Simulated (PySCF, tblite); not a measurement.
# SiH₃F: deprotonation, part 2 of 2

tblite 0.8.0 and PySCF 2.14.0. Atoms count from 0. The steps go on from the part before.

### Step 17. Single point (SiH₃F): wavefunction

Geometry: PBE0-D3(BJ)/ma-def2-SVP.

Job settings and geometry (Å):

```
{"job": {"kind": "sp", "xc": "MP2", "basis": "ma-def2-TZVP", "grid": 2}, "charge": 0, "multiplicity": 1}
F      1.570900    -0.049770    -0.230663
Si    -0.050089     0.002843     0.000427
H     -0.492972     1.408714    -0.201955
H     -0.329240    -0.450119     1.389968
H     -0.681235    -0.905691    -0.994483
```

With the program's defaults for keys left out, this is: wavefunction single point, frozen core, gas phase.

The program printed:

```text
final grid: 39648 points
cycle   1  E = -390.1769453519  dE = -2.862e-01  |g| = 4.851e-01  |ddm| = 1.422e+00
cycle   2  E = -390.2154690333  dE = -3.852e-02  |g| = 3.153e-01  |ddm| = 4.122e-01
cycle   3  E = -390.2291949069  dE = -1.373e-02  |g| = 3.511e-02  |ddm| = 1.272e-01
cycle   4  E = -390.2296902497  dE = -4.953e-04  |g| = 7.702e-03  |ddm| = 4.476e-02
cycle   5  E = -390.2297129281  dE = -2.268e-05  |g| = 1.426e-03  |ddm| = 8.912e-03
cycle   6  E = -390.2297137380  dE = -8.099e-07  |g| = 2.741e-04  |ddm| = 1.718e-03
cycle   7  E = -390.2297137921  dE = -5.414e-08  |g| = 5.602e-05  |ddm| = 5.740e-04
cycle   8  E = -390.2297137941  dE = -1.951e-09  |g| = 1.070e-05  |ddm| = 1.118e-04
converged SCF energy = -390.2297137941
E(HF, exact integrals) = -390.2297579196
E(MP2) = -390.6043794047
```

Wall time 1.2 s (1 thread of Intel Xeon at 2.60GHz, shared host).

### Step 18. Single point (SiH2F−, F[SiH2-], multiplicity 1): wavefunction

Geometry: PBE0-D3(BJ)/ma-def2-SVP.

Job settings and geometry (Å):

```
{"job": {"kind": "sp", "xc": "MP2", "basis": "ma-def2-TZVP", "grid": 2}, "charge": -1, "multiplicity": 1}
F      1.593897    -0.114140    -0.207770
Si    -0.102884     0.229189    -0.042826
H     -0.332790    -0.556052     1.285827
H     -0.628187    -0.952393    -0.916382
```

Method: wavefunction single point, frozen core, gas phase.

The program printed:

```text
final grid: 34280 points
cycle   1  E = -389.5568053444  dE = -3.989e-01  |g| = 5.047e-01  |ddm| = 1.367e+00
cycle   2  E = -389.5921790904  dE = -3.537e-02  |g| = 3.810e-01  |ddm| = 5.600e-01
cycle   3  E = -389.6122451069  dE = -2.007e-02  |g| = 3.196e-02  |ddm| = 1.565e-01
cycle   4  E = -389.6130907545  dE = -8.456e-04  |g| = 7.823e-03  |ddm| = 1.293e-01
cycle   5  E = -389.6131736670  dE = -8.291e-05  |g| = 2.892e-03  |ddm| = 4.007e-02
cycle   6  E = -389.6131876703  dE = -1.400e-05  |g| = 9.421e-04  |ddm| = 1.799e-02
cycle   7  E = -389.6131891838  dE = -1.513e-06  |g| = 2.991e-04  |ddm| = 6.142e-03
cycle   8  E = -389.6131893322  dE = -1.484e-07  |g| = 6.739e-05  |ddm| = 2.057e-03
cycle   9  E = -389.6131893401  dE = -7.932e-09  |g| = 2.016e-05  |ddm| = 3.790e-04
converged SCF energy = -389.6131893401
E(HF, exact integrals) = -389.6132261253
E(MP2) = -389.9972597409
```

Run time: 0.96 s. Hardware: 1 thread of Intel Xeon at 2.60GHz, shared host.

### Step 19. Deprotonation: MP2/ma-def2-TZVP

This step combines the energies above: geometries from PBE0-D3(BJ)/ma-def2-SVP, zero-point and thermal terms from PBE0-D3(BJ)/ma-def2-SVP.

Job settings and geometry (Å):

```
{"job": {"kind": "ac", "geom": {"xc": "PBE0", "basis": "ma-def2-SVP", "d3": "d3bj", "grid": 1}, "hess": 1, "level": {"xc": "MP2", "basis": "ma-def2-TZVP"}}, "charge": 0, "multiplicity": 1}
F      1.570900    -0.049770    -0.230663
Si    -0.050089     0.002843     0.000427
H     -0.492972     1.408714    -0.201955
H     -0.329240    -0.450119     1.389968
H     -0.681235    -0.905691    -0.994483
```

Output (the driver's rows laid out field by field):

```text
deprotonation site by site, MP2/ma-def2-TZVP // PBE0-D3(BJ)/ma-def2-SVP

row 1
  formula                 FH2Si
  charge                  -1
  multiplicity            1
  smiles                  F[SiH2-]
  kept                    yes
  pieces                  1
  point_group             Cs
  atom                    1
  element                 Si
  electronic              1593.99
  enthalpy                1569.65
  free_energy             1534.94
  share_gas               1.0
```

Wall time 2.3 s (1 thread of Intel Xeon at 2.60GHz, shared host).

Energy needed to remove a proton (kJ/mol, gas phase, 298 K for the thermal columns):

| site | product | electronic | enthalpy | free energy |
| --- | --- | --- | --- | --- |
| Si1 | F[SiH2-] | 1594.0 | 1569.7 | 1534.9 |

### Step 20. Single point (SiH3F): HF/ma-def2-TZVP

Geometry: PBE0-D3(BJ)/ma-def2-SVP.

Job settings and geometry (Å):

```
{"job": {"kind": "sp", "xc": "HF", "basis": "ma-def2-TZVP", "grid": 2}, "charge": 0, "multiplicity": 1}
F      1.570900    -0.049770    -0.230663
Si    -0.050089     0.002843     0.000427
H     -0.492972     1.408714    -0.201955
H     -0.329240    -0.450119     1.389968
H     -0.681235    -0.905691    -0.994483
```

The program printed:

```text
final grid: 39648 points
cycle   1  E = -390.1769453519  dE = -2.862e-01  |g| = 4.851e-01  |ddm| = 1.422e+00
cycle   2  E = -390.2154690333  dE = -3.852e-02  |g| = 3.153e-01  |ddm| = 4.122e-01
cycle   3  E = -390.2291949069  dE = -1.373e-02  |g| = 3.511e-02  |ddm| = 1.272e-01
cycle   4  E = -390.2296902497  dE = -4.953e-04  |g| = 7.702e-03  |ddm| = 4.476e-02
cycle   5  E = -390.2297129281  dE = -2.268e-05  |g| = 1.426e-03  |ddm| = 8.912e-03
cycle   6  E = -390.2297137380  dE = -8.099e-07  |g| = 2.741e-04  |ddm| = 1.718e-03
cycle   7  E = -390.2297137921  dE = -5.414e-08  |g| = 5.602e-05  |ddm| = 5.740e-04
cycle   8  E = -390.2297137941  dE = -1.951e-09  |g| = 1.070e-05  |ddm| = 1.118e-04
converged SCF energy = -390.2297137941
```

Run time: 0.29 s. Hardware: 1 thread of Intel Xeon at 2.60GHz, shared host.

### Step 21. Single point (SiH2F−, F[SiH2-], multiplicity 1): HF/ma-def2-TZVP

Geometry: PBE0-D3(BJ)/ma-def2-SVP.

Job settings and geometry (Å):

```
{"job": {"kind": "sp", "xc": "HF", "basis": "ma-def2-TZVP", "grid": 2}, "charge": -1, "multiplicity": 1}
F      1.593897    -0.114140    -0.207770
Si    -0.102884     0.229189    -0.042826
H     -0.332790    -0.556052     1.285827
H     -0.628187    -0.952393    -0.916382
```

The program printed:

```text
final grid: 34280 points
cycle   1  E = -389.5568053444  dE = -3.989e-01  |g| = 5.047e-01  |ddm| = 1.367e+00
cycle   2  E = -389.5921790904  dE = -3.537e-02  |g| = 3.810e-01  |ddm| = 5.600e-01
cycle   3  E = -389.6122451069  dE = -2.007e-02  |g| = 3.196e-02  |ddm| = 1.565e-01
cycle   4  E = -389.6130907545  dE = -8.456e-04  |g| = 7.823e-03  |ddm| = 1.293e-01
cycle   5  E = -389.6131736670  dE = -8.291e-05  |g| = 2.892e-03  |ddm| = 4.007e-02
cycle   6  E = -389.6131876703  dE = -1.400e-05  |g| = 9.421e-04  |ddm| = 1.799e-02
cycle   7  E = -389.6131891838  dE = -1.513e-06  |g| = 2.991e-04  |ddm| = 6.142e-03
cycle   8  E = -389.6131893322  dE = -1.484e-07  |g| = 6.739e-05  |ddm| = 2.057e-03
cycle   9  E = -389.6131893401  dE = -7.932e-09  |g| = 2.016e-05  |ddm| = 3.790e-04
converged SCF energy = -389.6131893401
```

It took 0.26 s on 1 thread of Intel Xeon at 2.60GHz, shared host.

### Step 22. Deprotonation: HF/ma-def2-TZVP

This step combines the energies above: geometries from PBE0-D3(BJ)/ma-def2-SVP, zero-point and thermal terms from PBE0-D3(BJ)/ma-def2-SVP.

Job settings and geometry (Å):

```
{"job": {"kind": "ac", "geom": {"xc": "PBE0", "basis": "ma-def2-SVP", "d3": "d3bj", "grid": 1}, "hess": 1, "level": {"xc": "HF", "basis": "ma-def2-TZVP"}}, "charge": 0, "multiplicity": 1}
F      1.570900    -0.049770    -0.230663
Si    -0.050089     0.002843     0.000427
H     -0.492972     1.408714    -0.201955
H     -0.329240    -0.450119     1.389968
H     -0.681235    -0.905691    -0.994483
```

Output (the driver's rows laid out field by field):

```text
deprotonation site by site, HF/ma-def2-TZVP // PBE0-D3(BJ)/ma-def2-SVP

row 1
  formula                 FH2Si
  charge                  -1
  multiplicity            1
  smiles                  F[SiH2-]
  kept                    yes
  pieces                  1
  point_group             Cs
  atom                    1
  element                 Si
  electronic              1618.68
  enthalpy                1594.34
  free_energy             1559.63
  share_gas               1.0
```

It took 0.66 s on 1 thread of Intel Xeon at 2.60GHz, shared host.

Energy needed to remove a proton (kJ/mol, gas phase, 298 K for the thermal columns):

| site | product | electronic | enthalpy | free energy |
| --- | --- | --- | --- | --- |
| Si1 | F[SiH2-] | 1618.7 | 1594.3 | 1559.6 |

### Step 23. What came out

This closing draws on all 2 parts.

| quantity | value |
| --- | --- |
| strongest single infrared mode (GFN2-xTB) | 2344 cm⁻¹, 374 km/mol |
| zero-point energy (GFN2-xTB) | 16.2 kcal/mol |
| point group | C3v |
| rotational constants (main isotopes) | 83.33, 13.68, 13.68 GHz |
| ΔH of deprotonation, Si1 (M06-2X/ma-def2-TZVP) | 1558.9 kJ/mol |
| ΔH of deprotonation, Si1 (CCSD(T)/ma-def2-TZVP) | 1566.4 kJ/mol |
| ΔH of deprotonation, Si1 (MP2/ma-def2-TZVP) | 1569.7 kJ/mol |
| ΔH of deprotonation, Si1 (HF/ma-def2-TZVP) | 1594.3 kJ/mol |

**Reading.** All 9 modes are real, so the xTB geometry is a minimum. Unscaled tight-binding wavenumbers are off by several per cent, some by more. Its intensities can rank the bands wrongly. Over 3 steps the energy fell by 0.082 eV; of the close pairs, Si1–H3 changed most, 1.454 to 1.488 Å (PBE0/ma-def2-SVP). The ΔH of deprotonation at Si1 is 1558.9 kJ/mol at M06-2X/ma-def2-TZVP; zero-point and thermal terms move it by -24.3 kJ/mol from the electronic value.
